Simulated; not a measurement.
# CH4S: nudged elastic band for an internal rotation, by script

Wanted for CH4S: a nudged elastic band for an internal rotation. SMILES: CS.

Computed with an electronic-structure code through its Python package. Level of theory: B3LYP/def2-SVP.

## Step 1: Starting point

Bond lengths: C1–S2 1.804 Å, C1–H3 1.093 Å, C1–H4 1.093 Å, C1–H5 1.093 Å, S2–H6 1.341 Å. Angles: C1–S2–H6 96.6°, S2–C1–H3 109.9°, S2–C1–H4 109.9°, S2–C1–H5 109.9°, H3–C1–H4 109.1°, H3–C1–H5 109.0°, H4–C1–H5 109.1°.

The script holds or builds the structure itself.

## Step 2: The code

neb_ch4s.py reads:

```python
"""Barrier to internal rotation of CH4S by a nudged elastic band."""

from dataclasses import dataclass

import dft
import numpy as np


@dataclass
class RunConfig:
    basis_set: str = "def2-SVP"
    functional: str = "b3lyp"


opts = RunConfig()

molecule = (
    dft.Crystal.molecule()
    .atom("C", (-0.4938, 0.009, 0.0089))
    .atom("S", (1.1303, 0.7867, -0.1017))
    .atom("H", (-0.587, -0.523, 0.9589))
    .atom("H", (-1.2749, 0.7707, -0.0523))
    .atom("H", (-0.6222, -0.7013, -0.8116))
    .atom("H", (1.8476, -0.342, -0.0022))
)

calc = (
    molecule.calculation()
    .basis(gaussian=opts.basis_set)
    .functional(opts.functional)
)
symbols = [site.symbol for site in molecule.cartesian_sites]
start = np.array([site.position_ang for site in molecule.cartesian_sites], dtype=float)
data = calc.relax(force_tolerance=0.005).run().report
end = np.array(data["positions_ang"])

# a third of a turn moves each of the three like atoms to the place of the next
first, second, third = [2, 3, 4]
turned = end.copy()
turned[[first, second, third]] = end[[second, third, first]]
listed = lambda xyz: [{"symbol": s, "position_ang": p.tolist()} for s, p in zip(symbols, xyz)]
deck = calc.input().to_dict()
deck["crystal"]["atoms"] = listed(end)
deck["neb"] = {"final_atoms": listed(turned), "images": 4, "initial_path": "idpp", "f_tol": 0.03, "max_iterations": 40}
rounds = []
band = dft.Session.from_dict(deck).plan().execute(on_event=lambda e: rounds.append(e["data"]) if e["event"] == "neb_iteration" else None)
for each in rounds:
    print(f"round {each['iteration']:2d}  largest band force {each['band_force_max_ev_ang']:.4f} eV/A")
images = rounds[-1]["images"]
for image in images:
    print(f"s = {image['path_coordinate_ang']:6.3f} A   {(image['lagrangian_ev'] - images[0]['lagrangian_ev']):8.3f} eV")
```

## Step 3: The calls as engine input

The package turns the script's settings into the engine's input (first run):

```yaml
crystal:
  periodic: [false, false, false]
  atoms:
    - { symbol: C, position_ang: [-0.4938, 0.009, 0.0089] }
    - { symbol: S, position_ang: [1.1303, 0.7867, -0.1017] }
    - { symbol: H, position_ang: [-0.587, -0.523, 0.9589] }
    - { symbol: H, position_ang: [-1.2749, 0.7707, -0.0523] }
    - { symbol: H, position_ang: [-0.6222, -0.7013, -0.8116] }
    - { symbol: H, position_ang: [1.8476, -0.342, -0.0022] }
basis:
  gaussian:
    orbitals: def2-SVP
hamiltonian:
  xc: b3lyp
relax:
  f_tol: 0.005
```

## Step 4: Running it

Started as:

```sh
python neb_ch4s.py
```

Log:

```text
round  1  largest band force 0.5861 eV/A
round  2  largest band force 0.1188 eV/A
round  3  largest band force 0.0692 eV/A
round  4  largest band force 0.0413 eV/A
round  5  largest band force 0.0149 eV/A
s =  0.000 A      0.000 eV
s =  0.296 A      0.014 eV
s =  0.592 A      0.044 eV
s =  0.887 A      0.060 eV
s =  1.330 A      0.029 eV
s =  1.772 A      0.000 eV
```

It took 81 s on 1 thread of Arm Neoverse N1, shared host; peak memory 0.18 GiB.

## Step 5: What changed from run to run

The engine's inputs for the other runs:

Run 2, against run 1:

```diff
@@ -4,6 +4,6 @@
-    - { symbol: C, position_ang: [-0.4938, 0.009, 0.0089] }
-    - { symbol: S, position_ang: [1.1303, 0.7867, -0.1017] }
-    - { symbol: H, position_ang: [-0.587, -0.523, 0.9589] }
-    - { symbol: H, position_ang: [-1.2749, 0.7707, -0.0523] }
-    - { symbol: H, position_ang: [-0.6222, -0.7013, -0.8116] }
-    - { symbol: H, position_ang: [1.8476, -0.342, -0.0022] }
+    - { symbol: C, position_ang: [-0.4952840995581214, -0.015382771981830207, 0.011384542405798422] }
+    - { symbol: S, position_ang: [1.1377941833759686, 0.8010354893302257, -0.10326672117196675] }
+    - { symbol: H, position_ang: [-0.6251755420397874, -0.5353537273407507, 0.9713867418209667] }
+    - { symbol: H, position_ang: [-1.2442555793223697, 0.7865547971560988, -0.054512214810912] }
+    - { symbol: H, position_ang: [-0.6607408752943112, -0.7157588382191103, -0.8198452833263259] }
+    - { symbol: H, position_ang: [1.8876619128386214, -0.32099494894463354, -0.005147064917560463] }
@@ -15,2 +15,12 @@
-relax:
-  f_tol: 0.005
+neb:
+  final_atoms:
+    - { symbol: C, position_ang: [-0.4952840995581214, -0.015382771981830207, 0.011384542405798422] }
+    - { symbol: S, position_ang: [1.1377941833759686, 0.8010354893302257, -0.10326672117196675] }
+    - { symbol: H, position_ang: [-1.2442555793223697, 0.7865547971560988, -0.054512214810912] }
+    - { symbol: H, position_ang: [-0.6607408752943112, -0.7157588382191103, -0.8198452833263259] }
+    - { symbol: H, position_ang: [-0.6251755420397874, -0.5353537273407507, 0.9713867418209667] }
+    - { symbol: H, position_ang: [1.8876619128386214, -0.32099494894463354, -0.005147064917560463] }
+  images: 4
+  initial_path: idpp
+  f_tol: 0.03
+  max_iterations: 40
```

Lines on the test bed's own set-up are left out of the output.

## Step 6: What each run gave

From the records of these 2 runs:

```tsv
run	kind of run	energy from run 1 (eV)	SCF cycles in all	CPU time (s)
1	relaxation	0.0000	50	11
2	band (NEB)	0.0596	383	69
```

## Step 7: The relaxation of run 1, step by step

Relaxation path:

| step | E - E(step 1) (eV) | largest force component (eV/Å) |
| --- | --- | --- |
| 1 | 0.0000 | 0.7231 |
| 2 | -0.0230 | 0.1643 |
| 3 | -0.0249 | 0.0679 |
| 4 | -0.0252 | 0.0392 |
| 5 | -0.0252 | 0.0065 |
| 6 | -0.0252 | 0.0015 |

Step 1 is the start.

Before: Bond lengths: C1–S2 1.804 Å, C1–H3 1.093 Å, C1–H4 1.093 Å, C1–H5 1.093 Å, S2–H6 1.341 Å. Angles: C1–S2–H6 96.6°, S2–C1–H3 109.9°, S2–C1–H4 109.9°, S2–C1–H5 109.9°, H3–C1–H4 109.1°, H3–C1–H5 109.0°, H4–C1–H5 109.1°.

After: Bond lengths: C1–S2 1.829 Å, C1–H3 1.099 Å, C1–H4 1.099 Å, C1–H5 1.099 Å, S2–H6 1.353 Å. Angles: C1–S2–H6 96.9°, S2–C1–H3 111.8°, S2–C1–H4 106.2°, S2–C1–H5 111.8°, H3–C1–H4 108.5°, H3–C1–H5 109.9°, H4–C1–H5 108.5°.

## Step 8: The path

```tsv
image	path of all atoms (Å)	energy from image 0 (eV)	atom 6: x y z (Å)
0	0.000	0.0000	1.888 -0.321 -0.005
1	0.296	0.0143	1.881 -0.309 -0.188
2	0.592	0.0441	1.864 -0.266 -0.354
3	0.887	0.0596	1.841 -0.186 -0.497
4	1.330	0.0290	1.798 0.017 -0.662
5	1.772	0.0000	1.705 0.416 -0.765
```

## Step 9: Summary of results

```
                             quantity        value
                        runs compared            2
     moves of the relaxation of run 1            5
               energy gained in run 1     0.025 eV
last largest force component of run 1  0.0015 eV/Å
                     barrier forwards     0.060 eV
                    barrier backwards     0.060 eV
                           end to end     0.000 eV
                      band iterations            5
```

What this shows: The dearest, run 2 (band (NEB)), took some 6.1 times as long as run 1 (relaxation). Run 1: After 5 moves the largest shift is 0.045 Å, of atom 6 (H). The highest image, number 3, lies 0.060 eV above the start, about 2.3 times kT at 300 K. The energies are electronic: no zero-point or thermal terms, and the basis set is short of its limit. b3lyp holds the VWN-RPA fit, as in Gaussian; the form of ORCA and Turbomole is b3lyp5.
